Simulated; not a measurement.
# HAl–Ga–Cl, triplet in cc-pVDZ: errors against UCCSDT(Q)

Geometry: that of the HAl–Ga–Cl, singlet, kept fixed. The singlet lies 1.3 eV lower here.

```json
{"atom": "Al", "x (Å)": "0.0000", "y (Å)": "-0.5348", "z (Å)": "2.5504"}
{"atom": "Ga", "x (Å)": "0.0000", "y (Å)": "0.4113", "z (Å)": "-0.0065"}
{"atom": "Cl", "x (Å)": "0.0000", "y (Å)": "-0.4285", "z (Å)": "-2.0213"}
{"atom": "H", "x (Å)": "0.0000", "y (Å)": "0.9378", "z (Å)": "3.2770"}
```

Basis cc-pVDZ. Correlated methods freeze the noble-gas cores and the filled d shells of p-block atoms, which leaves 14 electrons in 44 orbitals. Prefix R: restricted or restricted open-shell reference; prefix U: unrestricted. Active spaces: frontier = (10e, 10o) about the gap. No spin–orbit coupling is included, and no scalar relativity.

Full CI isn't at hand for all of this; UCCSDT(Q) serves as the reference, and is uncertain by the last step of the cluster series or more. The frozen core follows each run's orbitals, which can shift R against U totals by a few meV for light atoms and by up to 0.1 eV past Ca.

- UHF ⟨S²⟩: 2.036
- T1 diagnostic (RCCSD): 0.0295
- largest doubles amplitude (RCCSD): 0.067
- T1 diagnostic (UCCSD): 0.0281

```csv
level,E − E(UHF) (eV)
UMP2,-6.0799
UCCSD,-7.0748
UCCSD(T),-7.2893
```

**Question.** Estimate how far UCCSDT(Q) in cc-pVDZ lies from UCCSD(T). The table doesn't fix it; the size of (T) and the diagnostics are the guide.

**Answer.** UCCSDT(Q) in cc-pVDZ lies 6.4 kJ/mol below UCCSD(T), which is 31 % of the (T) step (-20.7 kJ/mol). The diagnostics give no warning, yet the rest is a sizeable part of (T). The miss exceeds 1 kcal/mol.

The other levels:

| level | E − E(UCCSDT(Q)) (kJ/mol) | wall time |
| --- | --- | --- |
| UCCSDT | 1.9 | – |

Run but not shown, since their state, orbitals or frozen core can't be matched to the reference's or they repeat it: RHF, RMP2, RCCSD, RCCSD(T), BCCD(T), RCCSDT, RCCSDT(Q), CASSCF (frontier space), NEVPT2 (frontier space).
